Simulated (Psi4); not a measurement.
# C3H3O (SMILES C=C[C]=O) at UCCSD/6-311+G(d,p)

Aim: the vertical doublet–quartet gap of C3H3O at UCCSD/6-311+G**, from 2 runs. 

The calculation is run with Psi4 1.11.

1 further run of the same task is left out (set aside as unsound or not needed).

### 1 The molecule

C3H3O has 7 atoms, charge 0, and is taken as a doublet. SMILES: `C=C[C]=O`. The shape is that of a GFN2-xTB optimisation.

Bond lengths: C1–C2 1.388 Å, C2–C3 1.328 Å, C3–O4 1.168 Å, C1–H5 1.071 Å, C1–H6 1.072 Å, C2–H7 1.084 Å. Angles: C1–C2–C3 127.1°, C2–C3–O4 178.1°, C1–C2–H7 118.9°, C3–C2–H7 113.9°, C2–C1–H5 120.0°, C2–C1–H6 121.2°, H5–C1–H6 118.8°.

### 2 The energy at UCCSD/6-311+G(d,p)

Contents of input.json:

```json
{
 "schema_name": "qcschema_input",
 "schema_version": 1,
 "molecule": {
  "schema_name": "qcschema_molecule",
  "schema_version": 2,
  "symbols": ["C", "C", "C", "O", "H", "H", "H"],
  "geometry": [-1.15524627, 1.63894057, -0.44312188, 0.79925966, -0.10151609, -0.28179596, 0.78945199, -2.27927427, 0.96481857, 0.84155174, -4.21291763, 2.02839423, -0.91056453, 3.34039328, -1.51089273, -2.92682672, 1.31770603, 0.4864533, 2.56233634, 0.2966681, -1.24383663],
  "molecular_charge": 0,
  "molecular_multiplicity": 2,
  "fix_symmetry": "c1",
  "fix_com": true,
  "fix_orientation": true
 },
 "driver": "energy",
 "model": {
  "method": "ccsd",
  "basis": "6-311+G**"
 },
 "keywords": {
  "reference": "uhf",
  "puream": true,
  "e_convergence": 1e-09,
  "d_convergence": 1e-08,
  "scf_type": "pk",
  "num_frozen_docc": 4,
  "maxiter": 200
 }
}
```

On the command line:

```bash
$ psi4 --qcschema input.json -n 1 --memory 1600MB
```

stdout:

```text
[...]
                   'protocols': {'error_correction': {'default_policy': True, 'policies': None},
                                 'native_files': 'none',
[...]
  Running in c1 symmetry.
[...]
  Nuclear repulsion =   96.163210668197394
[...]
  Multiplicity = 2
[...]
  Nalpha       = 15
  Nbeta        = 14
[...]
    Number of basis functions: 106
[...]
   @UHF iter   1:  -190.06246112132834   -8.64928e-01   4.50924e-03 DIIS/ADIIS
[...]
   @UHF iter  20:  -190.19381386316977   -4.57590e-12   4.91662e-09 DIIS
[...]
   @S^2 Observed:                8.566426740E-01
[...]
    Orbital Energies [Eh]
    ---------------------
    Alpha Occupied:
       1A    -20.629265     2A    -11.373778     3A    -11.258369
       4A    -11.248391     5A     -1.473226     6A     -1.108842
       7A     -0.941621     8A     -0.754429     9A     -0.701871
      10A     -0.673440    11A     -0.646069    12A     -0.583717
      13A     -0.549341    14A     -0.470442    15A     -0.297018
    Alpha Virtual:
      16A      0.059747    17A      0.078841    18A      0.089094
      19A      0.111448    20A      0.112151    21A      0.120581
      22A      0.137550    23A      0.139231    24A      0.145467
      25A      0.160052    26A      0.184145    27A      0.194224
[...]
  @UHF Final Energy:  -190.19381386316977
   => Energetics <=
    Nuclear Repulsion Energy =             96.1632106681973937
    One-Electron Energy =                -447.8736288048090728
    Two-Electron Energy =                 161.5166042734419136
    Total Energy =                       -190.1938138631697655
  UHF NO Occupations:
  HONO-2 :   13  A 1.9973734
  HONO-1 :   14  A 1.9518785
[...]
 Multipole Moments:
 ------------------------------------------------------------------------------------
     Multipole            Electronic (a.u.)      Nuclear  (a.u.)        Total (a.u.)
 ------------------------------------------------------------------------------------
 L = 1.  Multiply by 2.5417464519 to convert [e a0] to [Debye]
 Dipole X            :         -8.0010233            8.0581513            0.0571280
 Dipole Y            :         33.9130366          -33.1996724            0.7133642
 Dipole Z            :        -15.8233148           15.3982822           -0.4250326
 Magnitude           :                                                    0.8323490
[...]
      * MP2 total energy                      = -190.772180077528503
[...]
      * CCSD total energy                     = -190.800379352055700
[...]
```

The result, in JSON:

```text
{
 "driver": "energy",
 "model": {
  "method": "ccsd",
  "basis": "6-311+G**"
 },
 "success": true,
 "return_result": -190.8003793520557,
 "properties": {
  "calcinfo_nbasis": 106,
  "calcinfo_nmo": 106,
  "calcinfo_nalpha": 15,
  "calcinfo_nbeta": 14,
  "calcinfo_natom": 7,
  "nuclear_repulsion_energy": 96.1632106681974,
  "return_energy": -190.8003793520557,
  "scf_one_electron_energy": -447.8736288048091,
  "scf_two_electron_energy": 161.5166042734419,
  "scf_dipole_moment": [0.05712800431855847, 0.7133641923606362, -0.4250326142974554],
  "scf_total_energy": -190.19381386316977,
  "scf_iterations": 20,
  "mp2_same_spin_correlation_energy": -0.15118629141473702,
  "mp2_opposite_spin_correlation_energy": -0.4271799229433337,
  "mp2_singles_energy": -5.088560323609589e-25,
  "mp2_doubles_energy": -0.5783662143580707,
  "mp2_correlation_energy": -0.5783662143580707,
  "mp2_total_energy": -190.7721800775285,
  "ccsd_same_spin_correlation_energy": -0.1354733703137201,
  "ccsd_opposite_spin_correlation_energy": -0.47109211857156624,
  "ccsd_singles_energy": -7.373240654196064e-16,
  "ccsd_doubles_energy": -0.6065654888852863,
  "ccsd_correlation_energy": -0.606565488885287,
  "ccsd_total_energy": -190.8003793520557,
  "ccsd_iterations": 24
 }
}
```

Wall time 3.2 min (1 thread of Intel Xeon Platinum 8259CL at 2.50GHz (Skylake/Cascade Lake), shared host); peak memory 1.3 GiB.

### 3 The quartet at the same level

Contents of input.inp:

```
memory 1600 MB

molecule geom {
  0 4
  C     -0.611330     0.867290    -0.234490
  C      0.422950    -0.053720    -0.149120
  C      0.417760    -1.206140     0.510560
  O      0.445330    -2.229380     1.073380
  H     -0.481850     1.767660    -0.799530
  H     -1.548810     0.697300     0.257420
  H      1.355930     0.156990    -0.658210
  symmetry c1
  no_reorient
  no_com
}

set {
  basis 6-311+G**
  reference uhf
  puream true
  e_convergence 1e-09
  d_convergence 1e-08
  scf_type pk
  num_frozen_docc 4
  maxiter 200
}

energy_value = energy('ccsd')
```

On the command line:

```bash
$ psi4 input.inp input.out -n 1
```

input.out:

```text
[...]
  Running in c1 symmetry.
[...]
  Nuclear repulsion =   96.163210629214959
[...]
  Multiplicity = 4
[...]
  Nalpha       = 16
  Nbeta        = 13
[...]
    Number of basis functions: 106
[...]
   @UHF iter   1:  -189.95918261084284   -7.61650e-01   3.53877e-03 ADIIS/DIIS
[...]
   @UHF iter  17:  -190.05385459913285   -9.54969e-12   8.54563e-09 DIIS
[...]
   @S^2 Observed:                3.811742718E+00
[...]
    Orbital Energies [Eh]
    ---------------------
    Alpha Occupied:
       1A    -20.604072     2A    -11.317135     3A    -11.283141
       4A    -11.263680     5A     -1.457894     6A     -1.163493
       7A     -0.968087     8A     -0.773373     9A     -0.713600
      10A     -0.687279    11A     -0.647353    12A     -0.631477
      13A     -0.581232    14A     -0.547708    15A     -0.324638
      16A     -0.258778
    Alpha Virtual:
      17A      0.060591    18A      0.079591    19A      0.086169
      20A      0.102350    21A      0.119062    22A      0.129536
      23A      0.137693    24A      0.143707    25A      0.154525
[...]
  @UHF Final Energy:  -190.05385459913285
   => Energetics <=
    Nuclear Repulsion Energy =             96.1632106292149587
    One-Electron Energy =                -447.9178313548347887
    Two-Electron Energy =                 161.7007661264869682
    Total Energy =                       -190.0538545991328476
  UHF NO Occupations:
  HONO-2 :   14  A 1.0000000
  HONO-1 :   15  A 1.0000000
[...]
 Multipole Moments:
 ------------------------------------------------------------------------------------
     Multipole            Electronic (a.u.)      Nuclear  (a.u.)        Total (a.u.)
 ------------------------------------------------------------------------------------
 L = 1.  Multiply by 2.5417464519 to convert [e a0] to [Debye]
 Dipole X            :         -8.1271566            8.0581512           -0.0690054
 Dipole Y            :         34.4447161          -33.1996723            1.2450437
 Dipole Z            :        -16.0720914           15.3982822           -0.6738093
 Magnitude           :                                                    1.4173618
[...]
      * MP2 total energy                      = -190.593460452093922
[...]
      * CCSD total energy                     = -190.629960621024935
[...]
```

Run time: 3.4 min. Hardware: 1 thread of Intel Xeon Platinum 8259CL at 2.50GHz (Skylake/Cascade Lake), shared host; peak memory 1.3 GiB.

### 4 Results

At UCCSD/6-311+G**, 4 core orbitals frozen:

| quantity | value |
| --- | --- |
| doublet: total energy | -190.80038 Eh |
| doublet: HOMO energy (Hartree–Fock orbitals) (highest over α and β) | -8.08 eV |
| doublet: LUMO energy (Hartree–Fock orbitals) (lowest over α and β) | 1.63 eV |
| doublet: correlation energy (4 core orbitals frozen) | -606.6 mEh |
| doublet: ⟨S²⟩ of the reference determinant | 0.857 |
| doublet: T1 diagnostic | 0.036 |
| quartet: total energy | -190.62996 Eh |
| quartet: HOMO energy (Hartree–Fock orbitals) (highest over α and β) | -7.04 eV |
| quartet: LUMO energy (Hartree–Fock orbitals) (lowest over α and β) | -0.87 eV |
| quartet: correlation energy (4 core orbitals frozen) | -576.1 mEh |
| quartet: ⟨S²⟩ of the reference determinant | 3.812 |
| quartet: T1 diagnostic | 0.034 |
| vertical energy of the quartet above the doublet | 4.637 eV |

At this shape the quartet lies 4.64 eV (447 kJ/mol) above the doublet. ⟨S²⟩ (doublet) is 0.86 where a pure doublet has 0.75: the reference is spin-contaminated.
